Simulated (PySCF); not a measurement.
B3LYP has the VWN-RPA correlation part, as in Gaussian. 

C4H6, SMILES `C=C=CC` (charge 0, multiplicity 1)

The numbers are results of B3LYP-D3(BJ)/def2-TZVP (PySCF 2.14.0), not measurements.

The HOMO is -7.01 eV and the dipole moment is 0.45 D. The LUMO is 0.11 eV, the HOMO–LUMO gap is 7.12 eV and the total energy is -156.0504 Ha. The cost comes out as about 40 core-seconds (a rough figure).

Bonds (Å): C1–C2 1.302, C1–H5 1.085, C1–H6 1.085, C2–C3 1.302, C3–C4 1.505, C3–H7 1.088, C4–H8 1.093, C4–H9 1.089, C4–H10 1.093. Bond angles (°): C2–C1–H5 121.5, C2–C1–H6 121.5, H5–C1–H6 117.1, C1–C2–C3 179.6, C2–C3–C4 124.9, C2–C3–H7 118.1, C4–C3–H7 117.0, C3–C4–H8 110.7, C3–C4–H9 111.1, C3–C4–H10 110.7, H8–C4–H9 108.5, H8–C4–H10 107.1, H9–C4–H10 108.5.
Charge 0, spin multiplicity 1.
